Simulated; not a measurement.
C2H4Cl (SMILES C[CH]Cl), doublet, geometry from GFN2-xTB. Base run: BLYP/6-31G* run with an electronic-structure code.

The program was given this input:
Input:
```yaml
crystal:
  periodic: [false, false, false]
  atoms:
    - {symbol: C, position_ang: [0.04677316, 0.70471225, -0.20454313]}
    - {symbol: C, position_ang: [1.51515190, 0.66822849, -0.06284299]}
    - {symbol: Cl, position_ang: [-0.86044375, -0.68577280, 0.14716918]}
    - {symbol: H, position_ang: [-0.45045613, 1.44149208, -0.80844228]}
    - {symbol: H, position_ang: [1.90236896, 1.68339302, 0.00115825]}
    - {symbol: H, position_ang: [1.80467594, 0.11434297, 0.82910532]}
    - {symbol: H, position_ang: [1.99940461, 0.18126514, -0.91938050]}
basis:
  gaussian:
    orbitals: 6-31G*
hamiltonian:
  xc: blyp
magnetization: {spin_polarized: true, initial_magnetization: 1}
```

Each row names what was changed in the base input (with any setting that the change needs).

| change | ΔE vs base (kcal/mol) | <S^2> |
|---|---|---|
| base | 0.000 | 0.753 |
| charge = 2; multiplicity = 2 | [?] | [?] |
| charge = 1; multiplicity = 1 | 176.2 | 0.000 |
| charge = 1; multiplicity = 3 | 251.6 | 2.003 |
| charge = 0; multiplicity = 4; reference = restricted open-shell | 176.5 | 3.750 |
| reference = restricted open-shell | 0.69 | 0.750 |
| charge = 0; multiplicity = 6 | 425.8 | 8.754 |
| charge = -1; multiplicity = 1 | [?] | 0.000 |
| charge = 0; multiplicity = 4 | 175.4 | 3.753 |

**Question.** What belongs in the gaps?

**Answer.** 
- charge = 2; multiplicity = 2, ΔE vs base (kcal/mol): 596.5
- charge = 2; multiplicity = 2, <S^2>: 0.752
- charge = -1; multiplicity = 1, ΔE vs base (kcal/mol): 31.83

All states are at the same geometry, so the differences are vertical. Another spin state of an ion may lie lower. Anions depend strongly on diffuse functions, and one that lies above the neutral species isn't bound at this level. A row whose <S^2> is well above S(S+1) is a mixture of spin states.
